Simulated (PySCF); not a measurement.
**C3H4OS− (SMILES CC(=S)[CH][O-]): levels of theory compared**

Wanted: a comparison of 6 runs (UBLYP/6-31G, UB3LYP/6-31G*, U-r2SCAN/pcseg-1, UPBE0/def2-SVP, UM06-2X/6-311G**, UCCSD(T)/cc-pVDZ) of C3H4OS−. 

The results are computed with PySCF 2.14.0.

### Step 1. Starting point

C3H4OS−: 9 atoms, total charge -1, spin state doublet. SMILES: `CC(=S)[CH][O-]`. The shape is that of a GFN2-xTB optimisation. This is one conformer, not always the lowest.

Bond lengths: C1–C2 1.500 Å, C2–S3 1.697 Å, C2–C4 1.398 Å, C4–O5 1.249 Å, C1–H6 1.090 Å, C1–H7 1.094 Å, C1–H8 1.094 Å, C4–H9 1.111 Å. Some angles: C1–C2–S3 119.4°, C1–C2–C4 120.2°, S3–C2–C4 120.3°, C2–C4–O5 126.6°, C2–C1–H6 108.8°, C2–C1–H7 110.8°, C2–C1–H8 110.8°, C2–C4–H9 114.2°, O5–C4–H9 119.2°, H6–C1–H7 109.3°.

### Step 2. Energy and gradient at UBLYP/6-31G (run 1)

start.xyz reads:

```xyz
9

C     -0.285190    -1.069910    -0.340620
C      0.503780     0.166300    -0.024920
S      2.178480     0.178970    -0.299610
C     -0.135300     1.296210     0.493520
O     -1.353900     1.413890     0.740170
H     -1.331640    -0.891470    -0.092670
H      0.083070    -1.923820     0.234980
H     -0.202570    -1.324060    -1.401060
H      0.543260     2.153890     0.690210
```

run.py reads:

```python
import pyscf.grad
from pyscf import gto, dft

mol = gto.M(
    atom='start.xyz',
    max_memory=1860,
    verbose=4,
    basis='6-31g',
    spin=1,
    charge=-1,
)

mf = dft.UKS(mol)
mf.xc = 'blyp'
mf.conv_tol = 1e-10
mf.grids.level = 5
mf.kernel()
if not mf.converged:
    mf = mf.newton().run(mf.mo_coeff, mf.mo_occ)

energy = mf.e_tot
print('E(%s) = %.9f' % ('BLYP', energy))
grad = mf.Gradients().kernel()
dip = mf.dip_moment()
pop, q = mf.mulliken_pop()
```

The run is started by

```bash
$ OMP_NUM_THREADS=1 python run.py
```

Standard output:

```text
PySCF version 2.14.0

[... 60 lines left out ...]
WARN: HOMO -0.202303484116857 >= LUMO -0.202303484116856
[... 54 lines left out ...]
converged SCF energy = -589.996843436086  <S^2> = 0.75134212  2S+1 = 2.0013417
[... 14 lines left out ...]
WARN: System has nonzero charge -1; the dipole moment is origin-dependent.
Location of origin: [0. 0. 0.]

Dipole moment(X, Y, Z, Debye): -3.49758, -3.04969, -0.52177
 ** Mulliken pop       alpha | beta **
pop of  0 C 1s        0.99832 | 0.99833
pop of  0 C 2s        0.34071 | 0.34254
pop of  0 C 3s        0.29866 | 0.30575
[... 54 lines of this table left out ...]
In total            24.00000 | 23.00000
 ** Mulliken atomic charges   ( Nelec_alpha | Nelec_beta ) **
charge of  0C =     -0.37912  (     3.17373      3.20538 )
charge of  1C =     -0.19854  (     3.25169      2.94686 )
charge of  2S =     -0.36267  (     8.36878      7.99388 )
[... 5 lines of this table left out ...]
charge of  8H =      0.00993  (     0.49079      0.49928 )
```

Wall time 37 s (1 thread of Intel Xeon Platinum 8375C at 2.90GHz (Ice Lake), shared host); peak memory 0.59 GiB.

### Step 3. Energy and gradient at UB3LYP/6-31G(d) (spherical functions) (run 2)

input.py reads:

```python
# CC(=S)[CH][O-]
import pyscf.grad
from pyscf import gto, dft

mol = gto.M(
    atom='''
C       -0.285190      -1.069910      -0.340620
C        0.503780       0.166300      -0.024920
S        2.178480       0.178970      -0.299610
C       -0.135300       1.296210       0.493520
O       -1.353900       1.413890       0.740170
H       -1.331640      -0.891470      -0.092670
H        0.083070      -1.923820       0.234980
H       -0.202570      -1.324060      -1.401060
H        0.543260       2.153890       0.690210
''',
    max_memory=1860,
    verbose=4,
    charge=-1,
    spin=1,
    basis='6-31g*',
)

calc0 = dft.UKS(mol)
calc0.xc = 'b3lyp'
calc0.grids.level = 5
calc0.conv_tol = 1e-10
calc0.kernel()
if not calc0.converged:
    calc0 = calc0.newton().run(calc0.mo_coeff, calc0.mo_occ)

energy = calc0.e_tot
print('E = %.10f Eh' % energy)
grad = calc0.Gradients().kernel()
calc0.analyze()
```

The run is started by

```bash
$ OMP_NUM_THREADS=1 python input.py
```

Standard output:

```text
PySCF version 2.14.0

[... 115 lines left out ...]
converged SCF energy = -590.153519636987  <S^2> = 0.75499829  2S+1 = 2.0049921
[... 15 lines left out ...]
Nuclear Repulsion Energy =             198.414013425653138
[... 1 line left out ...]
Two-electron Energy =                  425.678348892744793
[... 1 line left out ...]
DFT Exchange-Correlation Energy =      -52.358973683620860
[... 4 lines left out ...]
MO #2   energy= -18.9232390598983  | -18.9165719058295  occ= 1 | 1
[... 2 lines left out ...]
MO #82  energy= 3.22944421418909   | 3.23253476469196   occ= 0 | 0
[... 111 lines left out ...]
WARN: System has nonzero charge -1; the dipole moment is origin-dependent.
Location of origin: [0. 0. 0.]

Dipole moment(X, Y, Z, Debye): -3.56546, -2.92427, -0.46464
```

It took 58 s on 1 thread of Intel Xeon Platinum 8375C at 2.90GHz (Ice Lake), shared host; peak memory 0.85 GiB.

Run 3 isn't shown in full; the table further down has it.

### Step 4. Energy and forces at UPBE0/def2-SVP (run 4)

input.py reads:

```python
# CC(=S)[CH][O-]
from pyscf import gto, dft

molecule = gto.Mole()
molecule.atom = '''
C     -0.538931    -2.021837    -0.643679
C      0.952006     0.314261    -0.047092
S      4.116731     0.338204    -0.566181
C     -0.255680     2.449482     0.932618
O     -2.558500     2.671865     1.398719
H     -2.516435    -1.684634    -0.175121
H      0.156980    -3.635493     0.444048
H     -0.382802    -2.502111    -2.647620
H      1.026613     4.070262     1.304308
'''
molecule.verbose = 3
molecule.spin = 1
molecule.charge = -1
molecule.max_memory = 1860
molecule.basis = 'def2-svp'
molecule.unit = 'bohr'
molecule.build()

mf = dft.UKS(molecule, xc='pbe0')
mf.grids.level = 5
mf.conv_tol = 1e-10
mf.kernel()
if not mf.converged:
    mf = mf.newton().run(mf.mo_coeff, mf.mo_occ)

e_final = mf.e_tot
print('E(%s) = %.9f' % ('PBE0', e_final))
grad = mf.nuc_grad_method().kernel()
dip = mf.dip_moment()
pop, q = mf.mulliken_pop()
```

The run is started by

```bash
$ OMP_NUM_THREADS=1 python input.py
```

Standard output:

```text
converged SCF energy = -589.534460543156  <S^2> = 0.7568994  2S+1 = 2.0068875
E(PBE0) = -589.534460543
--------------- UKS gradients ---------------
         x                y                z
0 C     0.0007874309    -0.0094307216    -0.0036547426
1 C    -0.0166231390     0.0146313539     0.0078677448
2 S    -0.0074329260     0.0004128606     0.0014611444
3 C     0.0232132902    -0.0108640076    -0.0075598203
4 O     0.0001281785     0.0001020136    -0.0000765903
5 H     0.0089803418    -0.0001078698    -0.0015372596
6 H    -0.0023801426     0.0058935171    -0.0024089515
7 H    -0.0008505762     0.0027960293     0.0062559039
8 H    -0.0058224169    -0.0034328875    -0.0003475168
----------------------------------------------

WARN: System has nonzero charge -1; the dipole moment is origin-dependent.
Location of origin: [0. 0. 0.]

Dipole moment(X, Y, Z, Debye): -2.84078, -2.96264, -0.60029
 ** Mulliken pop       alpha | beta **
pop of  0 C 1s        0.99262 | 0.99264
pop of  0 C 2s        0.44727 | 0.45048
pop of  0 C 3s        0.01869 | 0.02571
pop of  0 C 2px       0.35763 | 0.36003
pop of  0 C 2py       0.34834 | 0.35420
pop of  0 C 2pz       0.34655 | 0.35052
pop of  0 C 3px       0.13974 | 0.14087
pop of  0 C 3py       0.14331 | 0.15137
pop of  0 C 3pz       0.14368 | 0.14621
pop of  0 C 3dxy      0.00251 | 0.00248
pop of  0 C 3dyz      0.00402 | 0.00276
pop of  0 C 3dz^2     0.00391 | 0.00335
pop of  0 C 3dxz      0.00121 | 0.00113
pop of  0 C 3dx2-y2    0.00401 | 0.00377
pop of  1 C 1s        0.99343 | 0.99345
pop of  1 C 2s        0.47036 | 0.46220
[... 71 lines of this table left out ...]
pop of  7 H 2py       0.00255 | 0.00262
pop of  7 H 2pz       0.00672 | 0.00686
pop of  8 H 1s        0.37906 | 0.38270
pop of  8 H 2s        0.14622 | 0.15118
pop of  8 H 2px       0.00362 | 0.00360
pop of  8 H 2py       0.00478 | 0.00475
pop of  8 H 2pz       0.00201 | 0.00153
In total            24.00000 | 23.00000
 ** Mulliken atomic charges   ( Nelec_alpha | Nelec_beta ) **
charge of  0C =      0.06100  (     2.95349      2.98552 )
charge of  1C =     -0.30339  (     3.29044      3.01295 )
charge of  2S =     -0.44789  (     8.43886      8.00903 )
charge of  3C =      0.16403  (     2.94400      2.89197 )
charge of  4O =     -0.38896  (     4.31860      4.07036 )
charge of  5H =     -0.00410  (     0.50166      0.50244 )
charge of  6H =     -0.00067  (     0.50864      0.49203 )
charge of  7H =     -0.00056  (     0.50863      0.49194 )
charge of  8H =     -0.07946  (     0.53569      0.54377 )
```

Wall time 72 s (1 thread of Intel Xeon Platinum 8375C at 2.90GHz (Ice Lake), shared host); peak memory 0.97 GiB.

Run 5 isn't shown in full; the table further down has it.

### Step 5. The energy at UCCSD(T)/cc-pVDZ (run 6)

start.xyz is that of step 2.

run.py reads:

```python
from pyscf import gto, cc

mol = gto.M(
    atom='start.xyz',
    verbose=4,
    max_memory=1860,
    basis='cc-pvdz',
    spin=1,
    charge=-1,
)

mf = mol.UHF()
mf.conv_tol = 1e-10
mf.kernel()
if not mf.converged:
    mf = mf.newton().run(mf.mo_coeff, mf.mo_occ)

mycc = cc.CCSD(mf, frozen=9)
mycc.kernel()
e_t = mycc.ccsd_t()
etot = mycc.e_tot + e_t
print(f'total energy: {etot:.8f} hartree')
mf.analyze()
```

The run is started by

```bash
$ OMP_NUM_THREADS=1 python run.py
```

Standard output:

```text
PySCF version 2.14.0

[... 138 lines left out ...]
Init t2, MP2 energy = -0.705875281133074
[... 21 lines left out ...]
total energy: -589.11823991 hartree
[... 2 lines left out ...]
Nuclear Repulsion Energy =             198.414013425653138
[... 1 line left out ...]
Two-electron Energy =                  426.844296962715362
[... 1 line left out ...]
DFT Exchange-Correlation Energy =      -50.537176199115663
[... 4 lines left out ...]
MO #2   energy= -20.3638916316973  | -20.3451929660769  occ= 1 | 1
[... 2 lines left out ...]
MO #94  energy= 4.00750896266254   | 4.02391577517138   occ= 0 | 0
[... 123 lines left out ...]
WARN: System has nonzero charge -1; the dipole moment is origin-dependent.
Location of origin: [0. 0. 0.]

Dipole moment(X, Y, Z, Debye): -3.94288, -2.65580, -0.30385
```

Wall time 3.5 min (1 thread of Intel Xeon Platinum 8375C at 2.90GHz (Ice Lake), shared host); peak memory 2.2 GiB.

### Step 6. Overview of the runs

```tsv
run	level	task	integration grid	energy (Eh)	HOMO energy (eV)	LUMO energy (eV)	⟨S²⟩	wall time
1	UBLYP/6-31G	gradient	5	-589.996843	1.70	2.39	0.751	37 s
2	UB3LYP/6-31G* (spherical functions)	gradient	5	-590.153520	0.63	2.95	0.755	58 s
3	U-r2SCAN/pcseg-1	gradient	5	-589.982217	0.76	1.92	0.754	2.2 min
4	UPBE0/def2-SVP	gradient	5	-589.534461	0.38	3.18	0.757	72 s
5	UM06-2X/6-311G**	gradient	5	-590.128443	-1.02	3.42	0.761	2.3 min
6	UCCSD(T)/cc-pVDZ	energy	–	-589.118240	-2.28	7.15	0.815	3.5 min
```

### Step 7. Outcome

| quantity | value |
| --- | --- |
| run 6: total energy | -589.11824 Eh |
| run 6: HOMO energy (Hartree–Fock orbitals) (highest over α and β) | -2.28 eV |
| run 6: LUMO energy (Hartree–Fock orbitals) (lowest over α and β) | 7.15 eV |
| run 6: correlation energy (9 core orbitals frozen) | -776.0 mEh |
| run 6: (T) correction | -25.96 mEh |
| run 6: ⟨S²⟩ of the reference determinant | 0.815 |
| run 6: T1 diagnostic | 0.023 |

What this shows: Totals of different functionals can't be ranked against each other. In runs 1, 2, 3, 4 the HOMO lies above zero, so the outermost electron may be held by the basis alone. All runs together took 11 min, the longest 3.5 min.
